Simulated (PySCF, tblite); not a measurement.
# C2H5P: protonation, NMR shifts

Aim: compute the protonation, NMR shifts of C2H5P (`C1CP1`).

Computed with tblite 0.8.0 and PySCF 2.14.0 and routines of our own; the level stands in each step. Atoms count from 0.

## (1) The system as given

8 atoms, charge 0, multiplicity 1; geometry from: start built from the parent or by distance geometry.

## (2) Optimising the geometry with GFN2-xTB

The job: settings as JSON, then the geometry in Å.

```
{"job": {"kind": "relax", "xc": "GFN2-xTB", "basis": "xTB"}, "charge": 0, "multiplicity": 1}
C     -0.705100    -0.484100     0.011500
C      0.019300     0.827300    -0.106000
P      1.024500    -0.697700    -0.590400
H     -1.010700    -0.789900     1.006300
H     -1.559700    -0.568500    -0.710500
H     -0.166000     1.522500    -0.915400
H      0.337400     1.230900     0.902500
H      2.078500    -1.021700     0.352900
```

Run with:

```sh
$ OMP_NUM_THREADS=1 python redox_run.py task.json out
```

This one command runs all jobs of the session in turn.

Standard output:

```text
step      E/eV     max force
  0    -252.61328    2.314
  1    -252.77583    1.364
  2    -252.91158    1.293
  3    -253.00473    1.198
  4    -253.06926    0.961
  5    -253.13119    0.697
  6    -253.17022    0.543
  7    -253.18998    0.520
  8    -253.21091    0.406
  9    -253.22530    0.428
 10    -253.24012    0.294
 11    -253.24790    0.230
 12    -253.25133    0.140
 13    -253.25296    0.121
 14    -253.25412    0.094
 15    -253.25518    0.090
 16    -253.25578    0.056
 17    -253.25602    0.041
 18    -253.25616    0.033
 19    -253.25631    0.039
 20    -253.25648    0.044
 21    -253.25662    0.038
 22    -253.25669    0.020
 23    -253.25672    0.013
 24    -253.25673    0.010
 25    -253.25675    0.010
 26    -253.25676    0.009
```

Relaxation path:

| step | energy from step 0 (eV) | largest force (eV/Å) |
| --- | --- | --- |
| 0 | 0.0000 | 2.3143 |
| 1 | -0.1626 | 1.3645 |
| 2 | -0.2983 | 1.2932 |
| 3 | -0.3914 | 1.1983 |
| 4 | -0.4560 | 0.9606 |
| 5 | -0.5179 | 0.6969 |
| 6 | -0.5569 | 0.5426 |
| 7 | -0.5767 | 0.5199 |
| 8 | -0.5976 | 0.4060 |
| 9 | -0.6120 | 0.4278 |
| 10 | -0.6268 | 0.2944 |
| 11 | -0.6346 | 0.2300 |
| 12 | -0.6380 | 0.1401 |
| 13 | -0.6397 | 0.1211 |
| 14 | -0.6408 | 0.0935 |
| 15 | -0.6419 | 0.0902 |
| 16 | -0.6425 | 0.0558 |
| 17 | -0.6427 | 0.0412 |
| 18 | -0.6429 | 0.0330 |
| 19 | -0.6430 | 0.0392 |
| 20 | -0.6432 | 0.0445 |
| 21 | -0.6433 | 0.0378 |
| 22 | -0.6434 | 0.0195 |
| 23 | -0.6434 | 0.0134 |
| 24 | -0.6435 | 0.0102 |
| 25 | -0.6435 | 0.0102 |
| 26 | -0.6435 | 0.0095 |

Close pairs (by a distance rule), those that changed most:

| bond | before (Å) | after (Å) | change (Å) |
| --- | --- | --- | --- |
| C1–H6 | 1.132 | 1.081 | -0.051 |
| P2–H7 | 1.451 | 1.402 | -0.049 |
| C1–P2 | 1.890 | 1.846 | -0.044 |
| C0–H4 | 1.122 | 1.082 | -0.040 |
| C0–H3 | 1.085 | 1.081 | -0.004 |
| C0–C1 | 1.503 | 1.500 | -0.003 |
| C0–P2 | 1.844 | 1.846 | +0.002 |
| C1–H5 | 1.083 | 1.082 | -0.001 |

The final coordinates are the input of the step that follows.

## (3) Vibrational analysis with GFN2-xTB

The job: settings as JSON, then the geometry in Å.

```
{"job": {"kind": "ir", "xc": "GFN2-xTB", "basis": "xTB"}, "charge": 0, "multiplicity": 1}
C     -0.663208    -0.475309     0.001691
C      0.105417     0.809205    -0.095760
P      1.024307    -0.663912    -0.722374
H     -0.846482    -0.895304     0.980648
H     -1.489215    -0.608100    -0.685030
H     -0.216525     1.520180    -0.845534
H      0.452869     1.273054     0.816686
H      1.650951    -0.940989     0.500542
```

Standard output:

```text
mode    cm-1     km/mol
  1     619.4      0.01
  2     688.2      2.01
  3     725.2      9.18
  4     788.2      0.95
  5     805.1      0.31
  6     888.3      2.79
  7     973.8     15.75
  8    1012.3      6.16
  9    1012.4      6.50
 10    1143.0      0.86
 11    1143.2     11.04
 12    1404.3      0.00
 13    1433.6      2.12
 14    2238.7    201.66
 15    3050.4      7.24
 16    3052.5      0.81
 17    3060.7      2.60
 18    3076.9     25.47
ZPE 162.191  H(298)-E 174.082  G(298)-E 95.401 kJ/mol  S 263.90 J/(mol K)
```

The strongest bands and the atoms that carry them (share of the mass-weighted mode):

| cm⁻¹ | km/mol | atoms |
| --- | --- | --- |
| 725 | 9.2 | C1 34 %, C0 34 %, P2 11 % |
| 974 | 15.8 | H7 33 %, H6 25 %, H3 25 % |
| 1012 | 6.2 | H5 52 %, C1 15 %, H7 14 %, H6 14 % |
| 1012 | 6.5 | H4 51 %, C0 16 %, H3 14 %, H7 12 % |
| 1143 | 11.0 | C1 37 %, C0 36 % |
| 2239 | 201.7 | H7 97 % |
| 3050 | 7.2 | H4 52 %, H5 37 % |
| 3077 | 25.5 | H3 30 %, H6 29 %, H5 16 %, H4 15 % |

## (4) Geometry optimisation at PBE0-D3(BJ)/def2-SVP

The job, as its differences from that of step 3:

```diff
@@ -1,2 +1,2 @@
-{"job": {"kind": "ir", "xc": "GFN2-xTB", "basis": "xTB"}, "charge": 0, "multiplicity": 1}
+{"job": {"xc": "PBE0", "basis": "def2-SVP", "d3": "d3bj", "grid": 1, "kind": "geom"}, "charge": 0, "multiplicity": 1}
 C     -0.663208    -0.475309     0.001691
```

Standard output:

```text
step   0  E = -420.15408585  max force = 0.013953
step   1  E = -420.15509084  max force = 0.002266
step   2  E = -420.15511545  max force = 0.000210
step   3  E = -420.15511551  max force = 0.000026
optimisation converged
```

Run time: 5.1 s. Hardware: 1 thread of Arm Neoverse V1, shared host.

Step by step:

| step | energy from step 0 (eV) | largest force component (eV/Å) |
| --- | --- | --- |
| 0 | 0.0000 | 0.7175 |
| 1 | -0.0273 | 0.1165 |
| 2 | -0.0280 | 0.0108 |
| 3 | -0.0280 | 0.0013 |

Close pairs (by a distance rule), those that changed most:

| bond | before (Å) | after (Å) | change (Å) |
| --- | --- | --- | --- |
| P2–H7 | 1.402 | 1.430 | +0.029 |
| C1–P2 | 1.846 | 1.863 | +0.018 |
| C0–P2 | 1.846 | 1.863 | +0.017 |
| C0–H3 | 1.081 | 1.093 | +0.013 |
| C1–H6 | 1.081 | 1.093 | +0.013 |
| C1–H5 | 1.082 | 1.095 | +0.012 |
| C0–H4 | 1.082 | 1.095 | +0.012 |
| C0–C1 | 1.500 | 1.488 | -0.012 |

The next job starts from the end point, and lists it.

| at the end point | value |
| --- | --- |
| point group (found at 0.08 Å tolerance) | Cs |
| rotational constants (GHz, main isotopes) | 20.184, 9.751, 7.635 |
| dipole moment (D) | 1.25 |

## (5) Harmonic vibrations (C2H5P): PBE0-D3(BJ)/def2-SVP

The job: settings as JSON, then the geometry in Å.

```
{"job": {"xc": "PBE0", "basis": "def2-SVP", "d3": "d3bj", "grid": 2, "kind": "hessian"}, "charge": 0, "multiplicity": 1}
C     -0.668214    -0.465683     0.004964
C      0.089704     0.811613    -0.090646
P      1.029120    -0.661506    -0.738697
H     -0.844641    -0.895411     0.994875
H     -1.496178    -0.622941    -0.693747
H     -0.217056     1.532765    -0.855012
H      0.445314     1.277997     0.832232
H      1.687202    -0.959262     0.495866
```

Standard output:

```text
coarse grid: 6896 points
cycle   1  E = -420.0918182690  dE =  1.755e-01  |g| = 2.209e-01  |ddm| = 2.796e+00
cycle   2  E = -420.0825250620  dE =  9.293e-03  |g| = 2.875e-01  |ddm| = 5.038e-01
cycle   3  E = -420.1056248138  dE = -2.310e-02  |g| = 3.203e-02  |ddm| = 3.236e-01
cycle   4  E = -420.1059578075  dE = -3.330e-04  |g| = 9.873e-03  |ddm| = 7.972e-02
cycle   5  E = -420.1059913779  dE = -3.357e-05  |g| = 2.077e-03  |ddm| = 2.187e-02
cycle   6  E = -420.1059925850  dE = -1.207e-06  |g| = 2.338e-04  |ddm| = 3.369e-03
final grid: 61208 points
cycle   7  E = -420.1551087839  dE = -8.374e-06  |g| = 6.153e-03  |ddm| = 1.918e-02
cycle   8  E = -420.1550947564  dE =  1.403e-05  |g| = 9.220e-03  |ddm| = 1.561e-02
cycle   9  E = -420.1551192376  dE = -2.448e-05  |g| = 3.007e-04  |ddm| = 1.045e-02
cycle  10  E = -420.1551192761  dE = -3.851e-08  |g| = 4.294e-05  |ddm| = 7.263e-04
cycle  11  E = -420.1551192767  dE = -6.303e-10  |g| = 1.508e-05  |ddm| = 9.605e-05
cycle  12  E = -420.1551192768  dE = -7.617e-11  |g| = 2.176e-06  |ddm| = 2.500e-05
converged SCF energy = -420.1551192768

mode    cm-1
  1     587.5
  2     646.6
  3     685.3
  4     781.9
  5     803.7
  6     929.0
  7     989.9
  8    1022.6
  9    1027.8
 10    1126.9
 11    1193.0
 12    1419.4
 13    1453.0
 14    2387.2
 15    3149.5
 16    3153.3
 17    3243.5
 18    3254.4
ZPE 166.606  H(298)-E 178.594  G(298)-E 99.719 kJ/mol  S 264.55 J/(mol K)
```

Run time: 34 s. Hardware: 1 thread of Arm Neoverse V1, shared host; peak memory 1.1 GiB.

Zero-point energy 166.61 kJ/mol (xTB gave 162.19).

## (6) Single point (C₂H₅P): wB97X-D3(BJ)/def2-TZVP

Geometry: PBE0-D3(BJ)/def2-SVP.

The job, as its differences from that of step 5:

```diff
@@ -1,2 +1,2 @@
-{"job": {"xc": "PBE0", "basis": "def2-SVP", "d3": "d3bj", "grid": 2, "kind": "hessian"}, "charge": 0, "multiplicity": 1}
+{"job": {"kind": "sp", "xc": "wB97X", "basis": "def2-TZVP", "d3": "d3bj", "grid": 2}, "charge": 0, "multiplicity": 1}
 C     -0.668214    -0.465683     0.004964
```

Standard output:

```text
coarse grid: 6896 points
cycle   1  E = -420.6386950509  dE =  2.843e-01  |g| = 1.680e-01  |ddm| = 1.988e+00
cycle   2  E = -420.6483597545  dE = -9.665e-03  |g| = 4.498e-02  |ddm| = 2.224e-01
cycle   3  E = -420.6489827790  dE = -6.230e-04  |g| = 1.684e-02  |ddm| = 7.514e-02
cycle   4  E = -420.6490892911  dE = -1.065e-04  |g| = 9.873e-03  |ddm| = 2.831e-02
cycle   5  E = -420.6491171204  dE = -2.783e-05  |g| = 1.647e-03  |ddm| = 1.273e-02
cycle   6  E = -420.6491195279  dE = -2.407e-06  |g| = 7.484e-04  |ddm| = 5.935e-03
final grid: 61208 points
cycle   7  E = -420.6442187249  dE = -2.164e-05  |g| = 2.583e-03  |ddm| = 1.835e-02
cycle   8  E = -420.6442193272  dE = -6.023e-07  |g| = 2.352e-03  |ddm| = 3.342e-03
cycle   9  E = -420.6442206590  dE = -1.332e-06  |g| = 1.655e-04  |ddm| = 1.528e-03
cycle  10  E = -420.6442206824  dE = -2.341e-08  |g| = 5.951e-05  |ddm| = 5.290e-04
cycle  11  E = -420.6442206853  dE = -2.941e-09  |g| = 2.342e-05  |ddm| = 1.784e-04
converged SCF energy = -420.6442206853
```

Wall time 4.4 s (1 thread of Arm Neoverse V1, shared host).

Orbitals, density, ELF and potential are computed afterwards from the orbital file.

Frontier orbitals at wB97X/def2-TZVP, with the share of their density that lies nearest to each atom:

| orbital | energy (eV) | lies on |
| --- | --- | --- |
| HOMO | -9.88 | P2 60 %; H7 11 %; C0, C1 about 10 % each |
| LUMO | 2.38 | P2 44 %; C0, C1 about 12 % each; H7 12 % |

ELF in a plane through or near 3 of the atoms.

Values, 10 rows by 14 columns:
```
0.00 0.00 0.00 0.00 0.00 0.00 0.00 0.00 0.00 0.00 0.00 0.00 0.00 0.00
0.00 0.00 0.00 0.00 0.00 0.00 0.00 0.00 0.00 0.00 0.00 0.00 0.00 0.00
0.00 0.00 0.00 0.00 0.00 0.02 0.07 0.11 0.20 0.45 0.06 0.00 0.00 0.00
0.00 0.00 0.01 0.17 0.14 0.16 0.56 0.58 0.82 0.94 0.49 0.01 0.00 0.00
0.00 0.00 0.43 0.98 0.92 0.41 0.67 0.46 0.46 0.60 0.12 0.00 0.00 0.00
0.00 0.01 0.75 1.00 1.00 0.65 0.45 0.67 0.79 0.26 0.02 0.00 0.00 0.00
0.00 0.00 0.16 0.82 0.63 0.29 0.70 0.26 0.67 0.84 0.29 0.00 0.00 0.00
0.00 0.00 0.00 0.01 0.03 0.07 0.29 0.41 0.59 0.86 0.33 0.00 0.00 0.00
0.00 0.00 0.00 0.00 0.00 0.00 0.01 0.02 0.03 0.04 0.00 0.00 0.00 0.00
0.00 0.00 0.00 0.00 0.00 0.00 0.00 0.00 0.00 0.00 0.00 0.00 0.00 0.00
```
The map spans 9.2 Å across and 7.7 Å up, centred on the molecule. Atoms in the plane (x, y in Å): C0 (0.3, 0.7), C1 (0.3, -0.7), H7 (-2.0, 0.0).

On the surface of density 0.002 e/bohr³ the electrostatic potential runs from -0.82 V near P2 to 0.91 V near H3.

## (7) Geometry optimisation with GFN2-xTB

This step treats C₂H₆P+, `C1C[PH2+]1`.

The job: settings as JSON, then the geometry in Å.

```
{"job": {"kind": "relax", "xc": "GFN2-xTB", "basis": "xTB"}, "charge": 1, "multiplicity": 1}
C     -0.652000    -0.471800    -0.000300
C      0.079000     0.820300    -0.113700
P      1.046600    -0.669100    -0.735500
H     -0.847100    -0.880800     0.974300
H     -1.499400    -0.626800    -0.682400
H     -0.228100     1.531000    -0.863800
H      0.445700     1.283800     0.821200
H      1.698600    -0.950200     0.500900
H      1.588900    -1.089600    -1.956200
```

Standard output:

```text
step      E/eV     max force
  0    -254.13381    3.110
  1    -254.30384    1.284
  2    -254.39132    1.295
  3    -254.44464    1.100
  4    -254.52360    0.724
  5    -254.54333    0.541
  6    -254.57506    0.493
  7    -254.58757    0.348
  8    -254.59982    0.308
  9    -254.61005    0.289
 10    -254.62476    0.448
 11    -254.63743    0.425
 12    -254.64692    0.233
 13    -254.65148    0.155
 14    -254.65290    0.099
 15    -254.65341    0.060
 16    -254.65364    0.055
 17    -254.65389    0.053
 18    -254.65421    0.083
 19    -254.65449    0.069
 20    -254.65461    0.029
 21    -254.65465    0.025
 22    -254.65468    0.022
 23    -254.65472    0.028
 24    -254.65475    0.020
 25    -254.65476    0.007
```

Step by step:

| step | energy from step 0 (eV) | largest force (eV/Å) |
| --- | --- | --- |
| 0 | 0.0000 | 3.1100 |
| 1 | -0.1700 | 1.2840 |
| 2 | -0.2575 | 1.2951 |
| 3 | -0.3108 | 1.1001 |
| 4 | -0.3898 | 0.7240 |
| 5 | -0.4095 | 0.5414 |
| 6 | -0.4412 | 0.4926 |
| 7 | -0.4538 | 0.3485 |
| 8 | -0.4660 | 0.3083 |
| 9 | -0.4762 | 0.2889 |
| 10 | -0.4909 | 0.4477 |
| 11 | -0.5036 | 0.4255 |
| 12 | -0.5131 | 0.2331 |
| 13 | -0.5177 | 0.1548 |
| 14 | -0.5191 | 0.0990 |
| 15 | -0.5196 | 0.0605 |
| 16 | -0.5198 | 0.0546 |
| 17 | -0.5201 | 0.0531 |
| 18 | -0.5204 | 0.0829 |
| 19 | -0.5207 | 0.0695 |
| 20 | -0.5208 | 0.0288 |
| 21 | -0.5208 | 0.0254 |
| 22 | -0.5209 | 0.0217 |
| 23 | -0.5209 | 0.0279 |
| 24 | -0.5209 | 0.0203 |
| 25 | -0.5209 | 0.0073 |

Close pairs (by a distance rule), those that changed most:

| bond | before (Å) | after (Å) | change (Å) |
| --- | --- | --- | --- |
| C1–P2 | 1.882 | 1.795 | -0.087 |
| C0–P2 | 1.861 | 1.795 | -0.067 |
| P2–H7 | 1.426 | 1.370 | -0.056 |
| C0–C1 | 1.489 | 1.533 | +0.044 |
| P2–H8 | 1.400 | 1.369 | -0.031 |
| C1–H6 | 1.106 | 1.085 | -0.021 |
| C0–H4 | 1.099 | 1.085 | -0.014 |
| C0–H3 | 1.075 | 1.085 | +0.010 |

The next job starts from the end point, and lists it.

## (8) Harmonic vibrations with GFN2-xTB

The job: settings as JSON, then the geometry in Å.

```
{"job": {"kind": "ir", "xc": "GFN2-xTB", "basis": "xTB"}, "charge": 1, "multiplicity": 1}
C     -0.660732    -0.495706    -0.020477
C      0.115176     0.821974    -0.126888
P      1.054022    -0.654777    -0.525553
H     -0.934643    -0.842262     0.970439
H     -1.430448    -0.689327    -0.760214
H     -0.143571     1.495603    -0.937146
H      0.353445     1.343598     0.794208
H      1.959888    -1.114207     0.393101
H      1.319086    -0.918070    -1.842942
```

Standard output:

```text
mode    cm-1     km/mol
  1     409.8      3.96
  2     519.5      0.00
  3     542.0      2.93
  4     707.6      5.30
  5     764.6      7.34
  6     782.1     11.28
  7     861.7      0.00
  8     901.5     16.24
  9     910.5     17.68
 10    1019.4      2.31
 11    1037.9     18.46
 12    1093.4      0.00
 13    1114.1     11.02
 14    1358.7     24.53
 15    1384.2      2.69
 16    2400.5      0.15
 17    2485.1      7.89
 18    3031.4     20.95
 19    3032.7     26.86
 20    3042.2      0.02
 21    3054.2     18.89
ZPE 182.151  H(298)-E 195.447  G(298)-E 116.266 kJ/mol  S 265.57 J/(mol K)
```

The strongest bands and the atoms that carry them (share of the mass-weighted mode):

| cm⁻¹ | km/mol | atoms |
| --- | --- | --- |
| 782 | 11.3 | C0 33 %, C1 33 %, P2 16 % |
| 902 | 16.2 | H8 47 %, H7 47 % |
| 910 | 17.7 | H5 19 %, H6 19 %, H3 19 %, H4 19 % |
| 1038 | 18.5 | H6 18 %, H3 17 %, H5 17 %, H4 17 % |
| 1359 | 24.5 | H5 23 %, H6 23 %, H4 23 %, H3 23 % |
| 3031 | 20.9 | H5 44 %, H6 43 % |
| 3033 | 26.9 | H4 45 %, H3 41 % |
| 3054 | 18.9 | H3 24 %, H4 23 %, H5 21 %, H6 21 % |

## (9) Optimising the geometry at PBE0-D3(BJ)/def2-SVP

This step treats C2H6P+, `C1C[PH2+]1`.

The job, as its differences from that of step 8:

```diff
@@ -1,2 +1,2 @@
-{"job": {"kind": "ir", "xc": "GFN2-xTB", "basis": "xTB"}, "charge": 1, "multiplicity": 1}
+{"job": {"xc": "PBE0", "basis": "def2-SVP", "d3": "d3bj", "grid": 1, "kind": "geom"}, "charge": 1, "multiplicity": 1}
 C     -0.660732    -0.495706    -0.020477
```

Standard output:

```text
step   0  E = -420.46936154  max force = 0.017245
step   1  E = -420.47167296  max force = 0.004834
step   2  E = -420.47174882  max force = 0.000696
step   3  E = -420.47172839  max force = 0.001219
step   4  E = -420.47174785  max force = 0.000468
step   5  E = -420.47175081  max force = 0.000032
optimisation converged
```

It took 9 s on 1 thread of Arm Neoverse V1, shared host.

The steps of the relaxation:

| step | energy from step 0 (eV) | largest force component (eV/Å) |
| --- | --- | --- |
| 0 | 0.0000 | 0.8868 |
| 1 | -0.0629 | 0.2486 |
| 2 | -0.0650 | 0.0358 |
| 3 | -0.0644 | 0.0627 |
| 4 | -0.0649 | 0.0241 |
| 5 | -0.0650 | 0.0016 |

Close pairs (by a distance rule), those that changed most:

| bond | before (Å) | after (Å) | change (Å) |
| --- | --- | --- | --- |
| P2–H8 | 1.369 | 1.404 | +0.035 |
| P2–H7 | 1.370 | 1.404 | +0.034 |
| C0–C1 | 1.533 | 1.513 | -0.020 |
| C0–H3 | 1.085 | 1.096 | +0.012 |
| C0–H4 | 1.085 | 1.096 | +0.011 |
| C1–H6 | 1.085 | 1.096 | +0.011 |
| C1–H5 | 1.085 | 1.096 | +0.011 |
| C0–P2 | 1.795 | 1.802 | +0.007 |

The next job starts from the end point, and lists it.

| at the end point | value |
| --- | --- |
| point group (found at 0.08 Å tolerance) | C2v |
| rotational constants (GHz, main isotopes) | 19.012, 9.620, 7.586 |

## (10) Harmonic vibrations (C2H6P+): PBE0-D3(BJ)/def2-SVP

The job: settings as JSON, then the geometry in Å.

```
{"job": {"xc": "PBE0", "basis": "def2-SVP", "d3": "d3bj", "grid": 2, "kind": "hessian"}, "charge": 1, "multiplicity": 1}
C     -0.683093    -0.468596    -0.012854
C      0.086126     0.829023    -0.124041
P      1.037853    -0.649941    -0.515583
H     -0.928498    -0.848244     0.986090
H     -1.429424    -0.702628    -0.781258
H     -0.127501     1.494175    -0.969115
H      0.373300     1.348179     0.798066
H      1.976574    -1.125664     0.413766
H      1.332494    -0.938640    -1.857605
```

Standard output:

```text
coarse grid: 7520 points
cycle   1  E = -420.3993781793  dE =  5.629e-01  |g| = 2.650e-01  |ddm| = 2.868e+00
cycle   2  E = -420.3907629914  dE =  8.615e-03  |g| = 3.210e-01  |ddm| = 7.631e-01
cycle   3  E = -420.4224964454  dE = -3.173e-02  |g| = 4.404e-02  |ddm| = 4.334e-01
cycle   4  E = -420.4229700096  dE = -4.736e-04  |g| = 1.442e-02  |ddm| = 5.272e-02
cycle   5  E = -420.4230269434  dE = -5.693e-05  |g| = 8.314e-04  |ddm| = 1.617e-02
cycle   6  E = -420.4230272006  dE = -2.572e-07  |g| = 2.252e-04  |ddm| = 1.794e-03
final grid: 66576 points
cycle   7  E = -420.4717277409  dE = -1.035e-05  |g| = 5.909e-03  |ddm| = 1.758e-02
cycle   8  E = -420.4717178589  dE =  9.882e-06  |g| = 8.259e-03  |ddm| = 1.422e-02
cycle   9  E = -420.4717372742  dE = -1.942e-05  |g| = 3.221e-04  |ddm| = 9.017e-03
cycle  10  E = -420.4717373134  dE = -3.923e-08  |g| = 4.879e-05  |ddm| = 5.925e-04
cycle  11  E = -420.4717373140  dE = -5.414e-10  |g| = 2.006e-05  |ddm| = 6.784e-05
cycle  12  E = -420.4717373141  dE = -1.338e-10  |g| = 1.541e-06  |ddm| = 2.827e-05
cycle  13  E = -420.4717373141  dE = -1.478e-12  |g| = 8.260e-07  |ddm| = 2.445e-06
converged SCF energy = -420.4717373141

mode    cm-1
  1     514.5
  2     550.9
  3     561.1
  4     668.9
  5     738.2
  6     758.3
  7     925.6
  8     982.6
  9    1008.6
 10    1043.2
 11    1075.8
 12    1125.9
 13    1181.1
 14    1392.6
 15    1420.8
 16    2541.6
 17    2596.8
 18    3147.7
 19    3148.4
 20    3249.0
 21    3255.4
ZPE 190.727  H(298)-E 203.632  G(298)-E 125.039 kJ/mol  S 263.60 J/(mol K)
```

It took 46 s on 1 thread of Arm Neoverse V1, shared host; peak memory 1.2 GiB.

Zero-point energy 190.73 kJ/mol (xTB gave 182.15).

## (11) Single point (C₂H₆P+): wB97X-D3(BJ)/def2-TZVP

Geometry: PBE0-D3(BJ)/def2-SVP.

The job, as its differences from that of step 10:

```diff
@@ -1,2 +1,2 @@
-{"job": {"xc": "PBE0", "basis": "def2-SVP", "d3": "d3bj", "grid": 2, "kind": "hessian"}, "charge": 1, "multiplicity": 1}
+{"job": {"kind": "sp", "xc": "wB97X", "basis": "def2-TZVP", "d3": "d3bj", "grid": 2}, "charge": 1, "multiplicity": 1}
 C     -0.683093    -0.468596    -0.012854
```

Standard output:

```text
coarse grid: 7520 points
cycle   1  E = -420.9365309837  dE =  7.245e-01  |g| = 3.195e-01  |ddm| = 2.074e+00
cycle   2  E = -420.9670050230  dE = -3.047e-02  |g| = 1.714e-01  |ddm| = 4.345e-01
cycle   3  E = -420.9731687855  dE = -6.164e-03  |g| = 2.488e-02  |ddm| = 1.572e-01
cycle   4  E = -420.9733709878  dE = -2.022e-04  |g| = 4.462e-03  |ddm| = 4.976e-02
cycle   5  E = -420.9733813781  dE = -1.039e-05  |g| = 9.610e-04  |ddm| = 1.131e-02
cycle   6  E = -420.9733822066  dE = -8.285e-07  |g| = 2.736e-04  |ddm| = 3.339e-03
final grid: 66576 points
cycle   7  E = -420.9681446497  dE = -2.228e-05  |g| = 2.256e-03  |ddm| = 1.931e-02
cycle   8  E = -420.9681452554  dE = -6.057e-07  |g| = 1.821e-03  |ddm| = 2.394e-03
cycle   9  E = -420.9681460038  dE = -7.484e-07  |g| = 1.493e-04  |ddm| = 1.207e-03
cycle  10  E = -420.9681460172  dE = -1.345e-08  |g| = 6.434e-05  |ddm| = 2.737e-04
cycle  11  E = -420.9681460188  dE = -1.607e-09  |g| = 1.973e-05  |ddm| = 8.435e-05
converged SCF energy = -420.9681460188
```

It took 3.3 s on 1 thread of Arm Neoverse V1, shared host.

## (12) Single point (C₂H₅P): wB97X-D3(BJ)/def2-TZVP in dichloromethane

Geometry: PBE0-D3(BJ)/def2-SVP.

The job: settings as JSON, then the geometry in Å.

```
{"job": {"kind": "sp", "xc": "wB97X", "basis": "def2-TZVP", "d3": "d3bj", "grid": 2, "solvent": "dichloromethane"}, "charge": 0, "multiplicity": 1}
C     -0.668214    -0.465683     0.004964
C      0.089704     0.811613    -0.090646
P      1.029120    -0.661506    -0.738697
H     -0.844641    -0.895411     0.994875
H     -1.496178    -0.622941    -0.693747
H     -0.217056     1.532765    -0.855012
H      0.445314     1.277997     0.832232
H      1.687202    -0.959262     0.495866
```

Standard output:

```text
final grid: 61208 points
cycle   1  E = -420.6466707922  dE = -2.695e-04  |g| = 7.782e-03  |ddm| = 6.532e-02
cycle   2  E = -420.6467057662  dE = -3.497e-05  |g| = 4.153e-03  |ddm| = 2.836e-02
cycle   3  E = -420.6467127106  dE = -6.944e-06  |g| = 1.884e-03  |ddm| = 9.558e-03
cycle   4  E = -420.6467152149  dE = -2.504e-06  |g| = 5.045e-04  |ddm| = 9.820e-03
cycle   5  E = -420.6467153744  dE = -1.595e-07  |g| = 1.662e-04  |ddm| = 2.334e-03
cycle   6  E = -420.6467153903  dE = -1.585e-08  |g| = 3.275e-05  |ddm| = 7.668e-04
cycle   7  E = -420.6467153916  dE = -1.289e-09  |g| = 8.009e-06  |ddm| = 1.985e-04
converged SCF energy = -420.6467153916
```

Run time: 2.9 s. Hardware: 1 thread of Arm Neoverse V1, shared host.

(Continued in part 2 of 2.)
